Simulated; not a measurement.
Reaction: CH2Cl2 (SMILES C(Cl)Cl) → CHCl2 (SMILES Cl[CH]Cl, doublet) + H (doublet) (the C-H bond breaks)
Each species at its own B3LYP-D3(BJ)/def2-TZVP minimum.

Wanted: bond dissociation energy (0 K, harmonic B3LYP-D3(BJ) zero-point energies), in kJ/mol. UHF or UKS for unpaired electrons; spin-orbit terms are left out. CBS(X,Y): correlation extrapolated as X^-3, Hartree-Fock from the larger set (Q,5: extrapolated as (X+1)exp(-9√X)). A bracket is a step between two methods taken in the basis named. The functionals are non-relativistic, so their misses hold any scalar relativity. Double hybrids freeze cores in their MP2 part. '+ core + X2C': CCSD(T) terms for core correlation (cc-pwCVTZ, 1s frozen past Ne) and scalar relativity (cc-pVTZ-DK). Where a partner has so few electrons that a lower coupled-cluster level is exact, that level stands in.

CCSD(T)/CBS(cc-pV(Q+d)Z,cc-pV(5+d)Z) + [CCSDT(Q) - CCSD(T)]/cc-pV(D+d)Z + core + X2C gives 394.8 kJ/mol.

**Question.** How far off this value is PBE/def2-TZVPD, in which direction, and which of these levels come nearer: B3LYP/def2-TZVPD, PBE0/def2-TZVPD, wB97M-V/def2-TZVPD, B2PLYP/def2-TZVPD, CCSD(T)/CBS(cc-pV(Q+d)Z,cc-pV(5+d)Z) + core + X2C?

**Answer.** PBE gives 368.9 kJ/mol, 25.9 kJ/mol below it. Differences of the others: B3LYP/def2-TZVPD -14.0; PBE0/def2-TZVPD -22.1; wB97M-V/def2-TZVPD -3.0; B2PLYP/def2-TZVPD -12.4; CCSD(T)/CBS(cc-pV(Q+d)Z,cc-pV(5+d)Z) + core + X2C 0.5 kJ/mol. Nearer than PBE: B3LYP/def2-TZVPD, PBE0/def2-TZVPD, wB97M-V/def2-TZVPD, B2PLYP/def2-TZVPD, CCSD(T)/CBS(cc-pV(Q+d)Z,cc-pV(5+d)Z) + core + X2C.
